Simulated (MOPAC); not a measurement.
# C2H4O (acetaldehyde) at PM7

Aim: the vertical ionisation energy of C2H4O (acetaldehyde) at PM7, from 2 runs. 

The results are computed with MOPAC 23.2.5.

1 further run of the same task is left out (set aside as unsound or not needed).

**1. The system as given**

C2H4O: 7 atoms, total charge 0, spin state singlet. As SMILES, `CC=O`. Geometry: optimised at PM7.

Bond lengths: C1–C2 1.499 Å, C2–O3 1.205 Å, C1–H4 1.098 Å, C1–H5 1.101 Å, C1–H6 1.098 Å, C2–H7 1.097 Å. Angles: C1–C2–O3 122.1°, C1–C2–H7 117.2°, O3–C2–H7 120.7°, C2–C1–H4 111.6°, C2–C1–H5 111.7°, C2–C1–H6 111.2°, H4–C1–H5 107.4°, H4–C1–H6 107.6°, H5–C1–H6 107.2°.

**2. The harmonic vibrations at PM7**

input.mop

```
FORCE THERMO(200,600,200) PM7 AUX(PRECISION=9) THREADS=1
job C2H4O

C -0.496015 1 0.303150 1 -0.238887 1
C 0.669282 1 -0.440550 1 0.340001 1
O 1.558070 1 -0.874224 1 -0.349159 1
H -1.449216 1 -0.176934 1 0.017989 1
H -0.440163 1 0.355608 1 -1.337116 1
H -0.533941 1 1.335456 1 0.134014 1
H 0.687464 1 -0.575973 1 1.428960 1
```

On the command line:

```bash
$ mopac input.mop
```

input.out:

```text
MOPAC v23.2.5
PM7 CALCULATION RESULTS
[...]
           Empirical Formula: C2 H4 O  =     7 atoms
      MOLECULAR POINT GROUP   :   Cs
[...]
 DIPOLE           X         Y         Z       TOTAL
 POINT-CHG.    -1.875    -2.587     0.010     3.195
 HYBRID        -0.080     0.209     0.003     0.224
 SUM           -1.955    -2.378     0.013     3.078
          GRADIENT NORM =   0.31904
[...]
         ENERGY IS NOT MEANINGFULL. ZERO POINT ENERGY PRINTED
[...]
 FREQUENCY          -232.78         C 1 -- H 4         +30.5% (-99.9%)      0.3%
[...]
 FREQUENCY           494.15         C 1 -- C 2         +27.4% (128.3%)      0.2%
[...]
 FREQUENCY          2650.20         C 2 -- H 7         +80.9% ( 91.5%)    100.0%
[...]
 FREQUENCY          2675.67         C 1 -- H 5         +56.4% ( 77.2%)     99.6%
[...]
 FREQUENCY          2679.78         C 1 -- H 6         +49.4% ( 72.4%)     98.8%
[...]
 FREQUENCY          2785.00         C 1 -- H 4         +35.1% ( 56.9%)     96.3%
[...]
   TEMP. (K)   PARTITION FUNCTION   H.O.F.    ENTHALPY  HEAT CAPACITY ENTROPY
                                   KCAL/MOL   CAL/MOLE    CAL/K/MOL  CAL/K/MOL
 298.00  VIB.     0.1707D+01                   593.0658     5.2355     3.0527
         ROT.     0.1193D+05                   888.2803     2.9808    21.6350
         INT.     0.2037D+05                  1481.3461     8.2163    24.6877
         TRA.     0.2827D+27                  1480.4672     4.9680    37.2722
         TOT.                      -41.130    2961.8133    13.1843    61.9598
 200.00  VIB.     0.1273D+01                   207.2862     2.7642     1.5155
         ROT.     0.6562D+04                   596.1613     2.9808    20.4463
[...]
           FORCE CONSTANT IN CARTESIAN COORDINATES (Millidynes/A)
    ATOM   CHEMICAL       X               Y               Z
   NUMBER   SYMBOL  FORCE CONSTANT  FORCE CONSTANT  FORCE CONSTANT
      1       C        7.291034        6.523910        5.986693
      2       C        9.563786       12.997679        2.883395
      3       O        4.841990       10.449276        0.284457
      4       H        1.180902        1.240006        2.799275
      5       H        1.300479        3.537103        0.563385
      6       H        1.181733        1.236114        2.802335
      7       H        1.513842        3.340512        0.322122
[...]
 * JOB ENDED NORMALLY *
[...]
```

It took 0.08 s on 1 thread of Arm Neoverse N1, shared host.

**3. The doublet cation: a single-point energy at PM7**

mol.mop

```
PM7 DOUBLET 1SCF DISP CHARGE=1 THREADS=1 AUX(PRECISION=6)
C2H4O

C -0.496015 1 0.303150 1 -0.238887 1
C 0.669282 1 -0.440550 1 0.340001 1
O 1.558070 1 -0.874224 1 -0.349159 1
H -1.449216 1 -0.176934 1 0.017989 1
H -0.440163 1 0.355608 1 -1.337116 1
H -0.533941 1 1.335456 1 0.134014 1
H 0.687464 1 -0.575973 1 1.428960 1
```

On the command line:

```bash
$ mopac mol.mop
```

mol.out:

```text
MOPAC v23.2.5
PM7 CALCULATION RESULTS

 *  PM7        - The PM7 Hamiltonian to be used
 *  DOUBLET    - SPIN STATE DEFINED AS A DOUBLET
 *
 *
 *
 *                 CHARGE ON SYSTEM = +1
 *
 *
 *
 *  1SCF       - DO 1 SCF AND THEN STOP
 *  THREADS=1  - MULTI-THREADING NOT USED
 *  AUX        - OUTPUT AUXILIARY INFORMATION
 *  DISP       - PRINT DISPERSION AND HYDROGEN BOND ENERGIES
PM7 DOUBLET 1SCF DISP CHARGE=1 THREADS=1 AUX(PRECISION=6)
 C2H4O

   ATOM   CHEMICAL          X               Y               Z
  NUMBER   SYMBOL      (ANGSTROMS)     (ANGSTROMS)     (ANGSTROMS)

     1       C         -0.49601500  *   0.30315000  *  -0.23888700  *
     2       C          0.66928200  *  -0.44055000  *   0.34000100  *
     3       O          1.55807000  *  -0.87422400  *  -0.34915900  *
     4       H         -1.44921600  *  -0.17693400  *   0.01798900  *
     5       H         -0.44016300  *   0.35560800  *  -1.33711600  *
     6       H         -0.53394100  *   1.33545600  *   0.13401400  *
     7       H          0.68746400  *  -0.57597300  *   1.42896000  *

          CARTESIAN COORDINATES

    NO.       ATOM           X           Y           Z

     1         C         -0.4960      0.3032     -0.2389
     2         C          0.6693     -0.4405      0.3400
     3         O          1.5581     -0.8742     -0.3492
     4         H         -1.4492     -0.1769      0.0180
     5         H         -0.4402      0.3556     -1.3371
     6         H         -0.5339      1.3355      0.1340
     7         H          0.6875     -0.5760      1.4290

           Empirical Formula: C2 H4 O  =     7 atoms

      MOLECULAR POINT GROUP   :   Cs

 DOUBLET STATE CALCULATION

          UHF CALCULATION, NO. OF ALPHA ELECTRONS =    9
                           NO. OF BETA  ELECTRONS =    8

 -------------------------------------------------------------------------------
 PM7 DOUBLET 1SCF DISP CHARGE=1 THREADS=1 AUX(PRECISION=6)
 C2H4O

     1SCF WAS SPECIFIED, SO BFGS WAS NOT USED
     SCF FIELD WAS ACHIEVED

                              PM7 CALCULATION

          FINAL HEAT OF FORMATION =        186.42895 KCAL/MOL =     780.01872 KJ/MOL

          TOTAL ENERGY            =     -13489.19869 KCAL/MOL = ELECTRONIC ENERGY + CORE-CORE REPULSION
          ENERGY OF ATOMS         =      13675.69577 KCAL/MOL
                              SUM =        186.49708 KCAL/MOL
          DISPERSION ENERGY       =         -0.06813 KCAL/MOL
                              SUM =        186.42895 KCAL/MOL = FINAL HEAT OF FORMATION

          TOTAL ENERGY            =       -584.94702 EV
          ELECTRONIC ENERGY       =      -1495.64026 EV
          CORE-CORE REPULSION     =        910.69325 EV
          COSMO AREA              =         81.30 SQUARE ANGSTROMS
          COSMO VOLUME            =         63.04 CUBIC ANGSTROMS

          IONIZATION POTENTIAL    =         19.236785 EV
          ALPHA SOMO LUMO (EV)    =        -19.237 -7.290
          BETA  SOMO LUMO (EV)    =        -19.693 -9.438
          NO. OF ALPHA ELECTRONS  =          9
          NO. OF BETA  ELECTRONS  =          8
          MOLECULAR WEIGHT        =         44.0530         POINT GROUP:  Cs

          MOLECULAR DIMENSIONS (Angstroms)

            Atom       Atom       Distance
            H     7    H     5     3.12899
            O     3    H     4     2.95467
            O     3    H     6     1.67861

          SCF CALCULATIONS        =          1

          WALL-CLOCK TIME         =      0.016 SECONDS
          COMPUTATION TIME        =      0.012 SECONDS

   ATOM   CHEMICAL          X               Y               Z
  NUMBER   SYMBOL      (ANGSTROMS)     (ANGSTROMS)     (ANGSTROMS)

     1       C         -0.49601500  *   0.30315000  *  -0.23888700  *
     2       C          0.66928200  *  -0.44055000  *   0.34000100  *
     3       O          1.55807000  *  -0.87422400  *  -0.34915900  *
     4       H         -1.44921600  *  -0.17693400  *   0.01798900  *
     5       H         -0.44016300  *   0.35560800  *  -1.33711600  *
     6       H         -0.53394100  *   1.33545600  *   0.13401400  *
     7       H          0.68746400  *  -0.57597300  *   1.42896000  *

                             CARTESIAN COORDINATES

   1    C       -0.496015000     0.303150000    -0.238887000
   2    C        0.669282000    -0.440550000     0.340001000
   3    O        1.558070000    -0.874224000    -0.349159000
   4    H       -1.449216000    -0.176934000     0.017989000
   5    H       -0.440163000     0.355608000    -1.337116000
   6    H       -0.533941000     1.335456000     0.134014000
   7    H        0.687464000    -0.575973000     1.428960000

           Empirical Formula: C2 H4 O  =     7 atoms

      MOLECULAR POINT GROUP   :   Cs

          ALPHA EIGENVALUES
 -42.48468 -33.96417 -28.59826 -24.80464 -22.96682 -22.91817 -20.00723 -19.94175
 -19.23679  -7.29042  -4.16716  -3.64107  -2.50238  -0.71888  -0.70356   0.39351

           BETA EIGENVALUES
 -39.45161 -33.40302 -27.85590 -23.60093 -22.39802 -21.91951 -19.70227 -19.69286
  -9.43816  -7.07328  -3.64086  -3.21497  -2.17404  -0.69984  -0.67928   0.39551

              NET ATOMIC CHARGES AND DIPOLE CONTRIBUTIONS

  ATOM NO.   TYPE          CHARGE      No. of ELECS.   s-Pop       p-Pop
    1          C          -0.441754        4.4418     1.06900     3.37276
    2          C           0.221538        3.7785     1.19294     2.58552
    3          O           0.247810        5.7522     1.90110     3.85109
    4          H           0.238033        0.7620     0.76197
    5          H           0.220119        0.7799     0.77988
    6          H           0.238850        0.7612     0.76115
    7          H           0.275405        0.7246     0.72459
 DIPOLE           X         Y         Z       TOTAL
 POINT-CHG.    -0.960     0.393     1.554     1.869
 HYBRID         0.409    -0.227    -0.077     0.473
 SUM           -0.552     0.167     1.477     1.586

          ATOMIC ORBITAL ELECTRON POPULATIONS

     Atom    s        px        py        pz
    1  C   1.06900   1.02221   1.14785   1.20269
    2  C   1.19294   0.85211   0.70671   1.02670
    3  O   1.90110   1.27074   1.38439   1.19596
    4  H   0.76197
    5  H   0.77988
    6  H   0.76115
    7  H   0.72459

                    (SZ)    =    0.500000
                    (S**2)  =    0.767020

          ATOMIC ORBITAL SPIN POPULATIONS

    Atom   Total    s     px     py     pz
         Atomic
    1  C  0.1330  0.012  0.070  0.030  0.020
    2  C -0.1254 -0.020 -0.040 -0.065 -0.000
    3  O  0.9042  0.018  0.185  0.166  0.535
    4  H -0.0054 -0.005
    5  H -0.0025 -0.002
    6  H -0.0057 -0.006
    7  H  0.1018  0.102

 *                    *
 * JOB ENDED NORMALLY *
 *                    *

 TOTAL JOB TIME:             0.02 SECONDS

 == MOPAC DONE ==
```

Wall time 0.04 s (1 thread of Arm Neoverse N1, shared host).

**4. What came out**

Level: PM7.

```
                                          quantity                  value
                     run 2, PM7: heat of formation         -41.1 kcal/mol
            run 2, PM7: lowest harmonic wavenumber  233i cm⁻¹ (imaginary)
           run 2, PM7: highest harmonic wavenumber              2785 cm⁻¹
                      doublet cation: total energy           -21.49641 Eh
        doublet cation: HOMO energy (over α and β)              -19.24 eV
        doublet cation: LUMO energy (over α and β)               -9.44 eV
                 doublet cation: dispersion energy           -0.29 kJ/mol
                 doublet cation: heat of formation         186.4 kcal/mol
                              doublet cation: ⟨S²⟩                  0.767
vertical ionisation energy (to the doublet cation)               9.868 eV
```

The vertical ionisation energy comes to 9.87 eV (228 kcal/mol). 1 mode is imaginary (lowest 233i cm⁻¹): a first-order saddle point.
